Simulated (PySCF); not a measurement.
PySCF input for H2Si, SMILES [SiH2] (connectivity only; charge and spin as stated), charge +1, multiplicity 2, CAM-B3LYP/def2-TZVPD. Geometry: PBE-D3(BJ)/def2-TZVPD. The isomer is the one that the SMILES or the coordinates give; other isomers of the formula were not compared.

```python
import numpy as np
from pyscf import gto, scf, dft, lo
from pyscf.data import radii
from pyscf.prop.polarizability import uks as pol

mol = gto.M(
    atom='''
    Si    0.00000000    0.00000000   -0.09465775
    H     0.00000000   -1.30065687    0.66260423
    H     0.00000000    1.30065686    0.66260423
    ''',
    basis='def2-TZVPD',
    charge=1,
    spin=1,
    max_memory=1600,
    verbose=4,
)
mf = dft.UKS(mol, xc='cam-b3lyp').density_fit(auxbasis='def2-universal-jkfit')
mf.grids.level = 3
mf.conv_tol = 1e-10
mf.max_cycle = 100
mf.kernel()
fine, coarse = mf.grids, dft.Grids(mol).set(level=1).build(with_non0tab=True)
for _ in range(3):  # follow internal instabilities
    mf.grids = coarse
    mo, _, stable, _ = mf.stability(return_status=True, nroots=4)
    mf.grids = fine
    if stable:
        break
    mf.kernel(mf.make_rdm1(mo, mf.mo_occ))
mf.analyze()

dm = mf.make_rdm1()
dma, dmb = (dm[0], dm[1]) if dm.ndim == 3 else (dm / 2, dm / 2)
S, Zs, sl = mol.intor('int1e_ovlp'), mol.atom_charges(), mol.aoslice_by_atom()[:, 2:]
def atom_sum(d, blocks=sl):
    return np.array([d[p0:p1].sum() for p0, p1 in blocks])
pop = {'Mulliken': (atom_sum(np.diag(dma @ S)), atom_sum(np.diag(dmb @ S)))}
for name, c in (('lowdin', lo.orth_ao(mol, 'lowdin', pre_orth_ao=None)), ('meta_lowdin', lo.orth_ao(mol, 'meta_lowdin'))):
    c = S @ c
    pop[name] = (atom_sum(np.diag(c.T @ dma @ c)), atom_sum(np.diag(c.T @ dmb @ c)))

for name, (a, b) in pop.items():
    print(name, 'charges', (Zs - a - b).round(4), 'spin', (a - b).round(4))
PS, RS = (dma + dmb) @ S, (dma - dmb) @ S
mayer = np.array([[(PS[a:b, c:d] * PS[c:d, a:b].T + RS[a:b, c:d] * RS[c:d, a:b].T).sum() for c, d in sl] for a, b in sl])
c = S @ lo.orth_ao(mol, 'lowdin', pre_orth_ao=None)
wa, wb = c.T @ dma @ c, c.T @ dmb @ c
wiberg = np.array([[2 * (wa[a:b, e:f]**2 + wb[a:b, e:f]**2).sum() for e, f in sl] for a, b in sl])
for i in range(mol.natm):
    for j in range(i):
        if max(mayer[i, j], wiberg[i, j]) > 0.1:
            print(f'bond order {mol.atom_symbol(j)}{j + 1}-{mol.atom_symbol(i)}{i + 1}: Mayer {mayer[i, j]:.3f}, Wiberg (Lowdin) {wiberg[i, j]:.3f}')
# multipoles about the centre of nuclear charge
Zn = np.array([gto.charge(mol.atom_pure_symbol(i)) for i in range(mol.natm)])
O = Zn @ mol.atom_coords() / Zn.sum()
R = mol.atom_coords() - O
with mol.with_common_orig(O):
    r, rr = mol.intor('int1e_r'), mol.intor('int1e_rr').reshape(3, 3, mol.nao, mol.nao)
dip = (Zs @ R - np.einsum('xij,ij->x', r, dma + dmb)) * 2.541746473
q2 = np.einsum('a,ax,ay->xy', Zs, R, R) - np.einsum('xyij,ij->xy', rr, dma + dmb)
quad = (1.5 * q2 - 0.5 * np.trace(q2) * np.eye(3)) * 1.3450342
print('dipole / D', dip.round(4), 'traceless quadrupole (Buckingham) / D A', quad.round(4))
# charges fitted to the electrostatic potential on shells of 1.4 to 2.0 van der Waals radii
rv = radii.VDW[Zn]
leb = dft.LebedevGrid.MakeAngularGrid(50)[:, :3]
pts = np.vstack([p for s in (1.4, 1.6, 1.8, 2.0) for i in range(mol.natm) for p in [mol.atom_coord(i) + s * rv[i] * leb]
                 for p in [p[(np.linalg.norm(p[:, None] - mol.atom_coords(), axis=2) >= s * rv - 1e-6).all(1)]]])
A = 1 / np.linalg.norm(pts[:, None] - mol.atom_coords(), axis=2)
V = A @ Zs - np.hstack([np.einsum('gij,ij->g', mol.intor('int1e_grids', grids=p), dma + dmb) for p in np.array_split(pts, 40)])
n = mol.natm
esp = np.linalg.solve(np.block([[A.T @ A, np.ones((n, 1))], [np.ones((1, n)), np.zeros((1, 1))]]), np.r_[A.T @ V, mol.charge])[:n]
print('ESP charges', esp.round(4))
p = pol.Polarizability(mf)
p.max_cycle_cphf = 60
try:
    alpha = p.polarizability()
except RuntimeError as err:
    print('polarisability failed:', err)
```

Program output:

```
[...]
  beta  nocc = 7  HOMO = -0.694644006000898  LUMO = -0.361768271303434
  HOMO = -0.595451981028  LUMO = -0.361768271303  gap/eV = 6.35886
cycle= 9 E= -290.287979904064  delta_E= -4.59e-10  |g|= 3.13e-06  |ddm|= 3.52e-05
  alpha nocc = 8  HOMO = -0.595451744700503  LUMO = -0.330750213927631
  beta  nocc = 7  HOMO = -0.694644177520619  LUMO = -0.361768171085634
  HOMO = -0.595451744701  LUMO = -0.361768171086  gap/eV = 6.35885
cycle= 10 E= -290.28797990409  delta_E= -2.58e-11  |g|= 7.36e-07  |ddm|= 1.02e-05
  alpha nocc = 8  HOMO = -0.59545188156539  LUMO = -0.330750268755182
  beta  nocc = 7  HOMO = -0.694644415904945  LUMO = -0.361768295810865
  HOMO = -0.595451881565  LUMO = -0.361768295811  gap/eV = 6.35885
Extra cycle  E= -290.287979904089  delta_E= 4.55e-13  |g|= 3.55e-07  |ddm|= 2.3e-06
converged SCF energy = -290.287979904089  <S^2> = 0.75289788  2S+1 = 2.0028958
tot grids = 11360
uhf_internal: lowest eigs of H = [0.14671172 0.31298164 0.3220208  0.43128039]
<class 'pyscf.df.df_jk.DFUKS'> wavefunction is stable in the internal stability analysis
**** SCF Summaries ****
Total Energy =                        -290.287979904089184
Nuclear Repulsion Energy =              10.048304006180253
One-electron Energy =                 -416.837872515083745
Two-electron Energy =                  116.501588604814273
Two-electron Coulomb Energy =          137.820710043984036
DFT Exchange-Correlation Energy =      -21.319121439169763
HOMO-LUMO gap [eV] =                     6.358854258504151
**** MO energy ****
                             alpha | beta                alpha | beta
MO #1   energy= -66.5537891802659  | -66.5497620913344  occ= 1 | 1
MO #2   energy= -5.70926165564629  | -5.70434359921238  occ= 1 | 1
MO #3   energy= -4.07310548950297  | -4.07005676669536  occ= 1 | 1
MO #4   energy= -4.06863682335313  | -4.05840236945057  occ= 1 | 1
MO #5   energy= -4.0610149478555   | -4.05695772090635  occ= 1 | 1
MO #6   energy= -0.886971958773961 | -0.855363619905159 occ= 1 | 1
MO #7   energy= -0.714975330650908 | -0.694644415904945 occ= 1 | 1
MO #8   energy= -0.59545188156539  | -0.361768295810865 occ= 1 | 0
MO #9   energy= -0.345574835107451 | -0.330750268755182 occ= 0 | 0
MO #10  energy= -0.184360175626836 | -0.175933756528377 occ= 0 | 0
MO #11  energy= -0.161592909776195 | -0.1353216592867   occ= 0 | 0
MO #12  energy= -0.127416213321291 | -0.127580900093885 occ= 0 | 0
MO #13  energy= -0.0891757794924257 | -0.0889758948855146 occ= 0 | 0
MO #14  energy= -0.0856298922637568 | -0.0729207595252817 occ= 0 | 0
MO #15  energy= -0.0827746406436723 | -0.0728243208902872 occ= 0 | 0
MO #16  energy= -0.0592185074152916 | -0.0596729904549083 occ= 0 | 0
MO #17  energy= -0.0351700868691953 | -0.0274101522857411 occ= 0 | 0
MO #18  energy= 0.00772931637242952 | 0.0103288217404229 occ= 0 | 0
MO #19  energy= 0.0145513655826763 | 0.0163149116869448 occ= 0 | 0
MO #20  energy= 0.0274872581262713 | 0.032612727119135  occ= 0 | 0
MO #21  energy= 0.0762925632674711 | 0.0760529703078596 occ= 0 | 0
MO #22  energy= 0.0853139224338535 | 0.089034812722972  occ= 0 | 0
MO #23  energy= 0.0883407411666192 | 0.0942581888224285 occ= 0 | 0
MO #24  energy= 0.089466356902886  | 0.0964244733470334 occ= 0 | 0
MO #25  energy= 0.116443656677619  | 0.129021937786748  occ= 0 | 0
MO #26  energy= 0.142524586635767  | 0.15566805780772   occ= 0 | 0
MO #27  energy= 0.16534899083634   | 0.169272876764976  occ= 0 | 0
MO #28  energy= 0.172248440798087  | 0.182066475083043  occ= 0 | 0
MO #29  energy= 0.181930997522434  | 0.18318896129216   occ= 0 | 0
MO #30  energy= 0.23014986421842   | 0.237983149035191  occ= 0 | 0
MO #31  energy= 0.256928478476796  | 0.259819322535622  occ= 0 | 0
MO #32  energy= 0.298722209916237  | 0.316008790666858  occ= 0 | 0
MO #33  energy= 0.384933212230214  | 0.396527647339848  occ= 0 | 0
MO #34  energy= 0.4482675828769    | 0.457229459745534  occ= 0 | 0
MO #35  energy= 0.767893385258917  | 0.786953251487777  occ= 0 | 0
MO #36  energy= 0.776880856703897  | 0.796931404628352  occ= 0 | 0
MO #37  energy= 0.780209597385865  | 0.799757497677052  occ= 0 | 0
MO #38  energy= 0.783250559239552  | 0.800880679060378  occ= 0 | 0
MO #39  energy= 0.788438588467278  | 0.802636606135123  occ= 0 | 0
MO #40  energy= 0.815951799300434  | 0.830231785279683  occ= 0 | 0
MO #41  energy= 0.834304778075401  | 0.84509436701634   occ= 0 | 0
MO #42  energy= 0.837629480962855  | 0.860101256495636  occ= 0 | 0
MO #43  energy= 0.851439666252977  | 0.868619728452179  occ= 0 | 0
MO #44  energy= 0.868268966507207  | 0.881633925281115  occ= 0 | 0
MO #45  energy= 0.922451511376     | 0.930554776965995  occ= 0 | 0
MO #46  energy= 0.978236973592265  | 0.985701457265804  occ= 0 | 0
MO #47  energy= 1.03405540056869   | 1.05521268222147   occ= 0 | 0
MO #48  energy= 1.20022357861337   | 1.22500447288968   occ= 0 | 0
MO #49  energy= 1.26458057322515   | 1.26942429862149   occ= 0 | 0
MO #50  energy= 1.54877067532493   | 1.56739626910554   occ= 0 | 0
MO #51  energy= 1.66639035453494   | 1.68345101716058   occ= 0 | 0
MO #52  energy= 1.69612596134315   | 1.71268539066957   occ= 0 | 0
MO #53  energy= 1.86189960163469   | 1.88343888351674   occ= 0 | 0
MO #54  energy= 2.14388838041441   | 2.16334765455261   occ= 0 | 0
MO #55  energy= 2.18508925779841   | 2.20172468256892   occ= 0 | 0
MO #56  energy= 2.48594693596161   | 2.50890217613499   occ= 0 | 0
MO #57  energy= 2.69412230928908   | 2.71450359357685   occ= 0 | 0
MO #58  energy= 5.71085612113888   | 5.71716378000396   occ= 0 | 0
MO #59  energy= 5.86513745896527   | 5.88515442414454   occ= 0 | 0
MO #60  energy= 5.98977693272358   | 5.99403127574629   occ= 0 | 0
MO #61  energy= 9.72421041855503   | 9.73279768594115   occ= 0 | 0

To work with the spin densities directly, `use mulliken_meta_spin()` only printing them here.

 ** Mulliken spin pop alpha/beta on meta-lowdin orthogonal AOs **
 ** Mulliken Spin Density (per AO)  **
spin_pop of  0 Si 1s       -0.00000
spin_pop of  0 Si 2s        0.00001
spin_pop of  0 Si 3s        0.18126
spin_pop of  0 Si 4s        0.00076
spin_pop of  0 Si 5s        0.00001
spin_pop of  0 Si 6s        0.00004
spin_pop of  0 Si 2px      -0.00001
spin_pop of  0 Si 2py      -0.00000
spin_pop of  0 Si 2pz       0.00003
spin_pop of  0 Si 3px       0.00001
spin_pop of  0 Si 3py      -0.02815
spin_pop of  0 Si 3pz       0.66320
spin_pop of  0 Si 4px       0.00000
spin_pop of  0 Si 4py       0.00065
spin_pop of  0 Si 4pz       0.00712
spin_pop of  0 Si 5px       0.00000
spin_pop of  0 Si 5py       0.00000
spin_pop of  0 Si 5pz       0.00002
spin_pop of  0 Si 6px       0.00000
spin_pop of  0 Si 6py      -0.00000
spin_pop of  0 Si 6pz       0.00003
spin_pop of  0 Si 3dxy      0.00000
spin_pop of  0 Si 3dyz     -0.00030
spin_pop of  0 Si 3dz^2     0.00002
spin_pop of  0 Si 3dxz     -0.00000
spin_pop of  0 Si 3dx2-y2    0.00300
spin_pop of  0 Si 4dxy      0.00000
spin_pop of  0 Si 4dyz     -0.00005
spin_pop of  0 Si 4dz^2     0.00015
spin_pop of  0 Si 4dxz      0.00000
spin_pop of  0 Si 4dx2-y2    0.00022
spin_pop of  0 Si 5dxy      0.00000
spin_pop of  0 Si 5dyz     -0.00002
spin_pop of  0 Si 5dz^2     0.00000
spin_pop of  0 Si 5dxz      0.00000
spin_pop of  0 Si 5dx2-y2    0.00005
spin_pop of  0 Si 4f-3     -0.00001
spin_pop of  0 Si 4f-2     -0.00000
spin_pop of  0 Si 4f-1     -0.00005
spin_pop of  0 Si 4f+0     -0.00000
spin_pop of  0 Si 4f+1     -0.00000
spin_pop of  0 Si 4f+2      0.00019
spin_pop of  0 Si 4f+3      0.00000
spin_pop of  1 H 1s        0.08433
spin_pop of  1 H 2s        0.00046
spin_pop of  1 H 3s        0.00011
spin_pop of  1 H 2px       0.00000
spin_pop of  1 H 2py       0.00053
spin_pop of  1 H 2pz      -0.00005
spin_pop of  1 H 3px       0.00000
spin_pop of  1 H 3py       0.00020
spin_pop of  1 H 3pz       0.00033
spin_pop of  2 H 1s        0.08433
spin_pop of  2 H 2s        0.00046
spin_pop of  2 H 3s        0.00011
spin_pop of  2 H 2px       0.00000
spin_pop of  2 H 2py       0.00053
spin_pop of  2 H 2pz      -0.00005
spin_pop of  2 H 3px       0.00000
spin_pop of  2 H 3py       0.00020
spin_pop of  2 H 3pz       0.00033
 ** Mulliken Spin Density (per atom)  **
spin density of  0 Si =      0.82815
spin density of  1 H =      0.08592
spin density of  2 H =      0.08592
 ** Mulliken pop alpha/beta on meta-lowdin orthogonal AOs **
 ** Mulliken pop       alpha | beta **
pop of  0 Si 1s        0.99999 | 0.99999
pop of  0 Si 2s        0.99982 | 0.99981
pop of  0 Si 3s        0.79821 | 0.61695
pop of  0 Si 4s        0.00558 | 0.00482
pop of  0 Si 5s        0.00009 | 0.00007
pop of  0 Si 6s        0.00007 | 0.00003
pop of  0 Si 2px       0.99988 | 0.99990
pop of  0 Si 2py       0.99993 | 0.99994
pop of  0 Si 2pz       0.99994 | 0.99991
pop of  0 Si 3px       0.00005 | 0.00004
pop of  0 Si 3py       0.42661 | 0.45477
pop of  0 Si 3pz       0.68948 | 0.02629
pop of  0 Si 4px       0.00003 | 0.00003
pop of  0 Si 4py       0.01330 | 0.01265
pop of  0 Si 4pz       0.00840 | 0.00128
pop of  0 Si 5px       0.00003 | 0.00003
pop of  0 Si 5py       0.00009 | 0.00009
pop of  0 Si 5pz       0.00004 | 0.00002
pop of  0 Si 6px       0.00000 | 0.00000
pop of  0 Si 6py       0.00003 | 0.00003
pop of  0 Si 6pz       0.00004 | 0.00000
pop of  0 Si 3dxy      0.00000 | 0.00000
pop of  0 Si 3dyz      0.00635 | 0.00665
pop of  0 Si 3dz^2     0.00059 | 0.00057
pop of  0 Si 3dxz      0.00000 | 0.00000
pop of  0 Si 3dx2-y2    0.00505 | 0.00205
pop of  0 Si 4dxy      0.00000 | 0.00000
pop of  0 Si 4dyz      0.00088 | 0.00093
pop of  0 Si 4dz^2     0.00022 | 0.00007
pop of  0 Si 4dxz      0.00000 | 0.00000
pop of  0 Si 4dx2-y2    0.00046 | 0.00025
pop of  0 Si 5dxy      0.00000 | 0.00000
pop of  0 Si 5dyz      0.00005 | 0.00007
pop of  0 Si 5dz^2     0.00000 | 0.00000
pop of  0 Si 5dxz      0.00000 | 0.00000
pop of  0 Si 5dx2-y2    0.00005 | 0.00000
pop of  0 Si 4f-3      0.00001 | 0.00002
pop of  0 Si 4f-2      0.00000 | 0.00000
pop of  0 Si 4f-1      0.00001 | 0.00006
pop of  0 Si 4f+0      0.00015 | 0.00015
pop of  0 Si 4f+1      0.00000 | 0.00000
pop of  0 Si 4f+2      0.00046 | 0.00028
pop of  0 Si 4f+3      0.00000 | 0.00000
pop of  1 H 1s        0.51219 | 0.42785
pop of  1 H 2s        0.00475 | 0.00429
pop of  1 H 3s        0.00027 | 0.00016
pop of  1 H 2px       0.00000 | 0.00000
pop of  1 H 2py       0.00305 | 0.00252
pop of  1 H 2pz       0.00076 | 0.00080
pop of  1 H 3px       0.00000 | 0.00000
pop of  1 H 3py       0.00039 | 0.00019
pop of  1 H 3pz       0.00064 | 0.00031
pop of  2 H 1s        0.51219 | 0.42785
pop of  2 H 2s        0.00475 | 0.00429
pop of  2 H 3s        0.00027 | 0.00016
pop of  2 H 2px       0.00000 | 0.00000
pop of  2 H 2py       0.00305 | 0.00252
pop of  2 H 2pz       0.00076 | 0.00080
pop of  2 H 3px       0.00000 | 0.00000
pop of  2 H 3py       0.00039 | 0.00019
pop of  2 H 3pz       0.00064 | 0.00031
In total             8.00000 | 7.00000
 [note: PySCF takes these on meta-Lowdin orbitals]
 ** Mulliken atomic charges   ( Nelec_alpha | Nelec_beta ) **
charge of  0Si =      0.91633  (     6.95591      6.12776 )
charge of  1H =      0.04184  (     0.52204      0.43612 )
charge of  2H =      0.04184  (     0.52204      0.43612 )

WARN: System has nonzero charge 1; the dipole moment is origin-dependent.
Location of origin: [0. 0. 0.]

Dipole moment(X, Y, Z, Debye):  0.00000, -0.00000, -0.00483
Mulliken charges [0.7702 0.1149 0.1149] spin [0.7661 0.117  0.117 ]
lowdin charges [ 1.1931 -0.0965 -0.0965] spin [0.7749 0.1125 0.1125]
meta_lowdin charges [0.9163 0.0418 0.0418] spin [0.8282 0.0859 0.0859]
bond order Si1-H2: Mayer 0.896, Wiberg (Lowdin) 1.147
bond order Si1-H3: Mayer 0.896, Wiberg (Lowdin) 1.147
bond order H2-H3: Mayer 0.033, Wiberg (Lowdin) 0.152
dipole / D [ 0.     -0.     -0.0048] traceless quadrupole (Buckingham) / D A [[ 1.4885 -0.      0.    ]
 [-0.      0.0694 -0.    ]
 [ 0.     -0.     -1.5579]]
ESP charges [0.8955 0.0522 0.0522]
Isotropic polarizability 21.7079971245
Polarizability anisotropy 5.8244992187
```

The calculation finished and met its thresholds.

Cost: roughly 12 core-seconds.
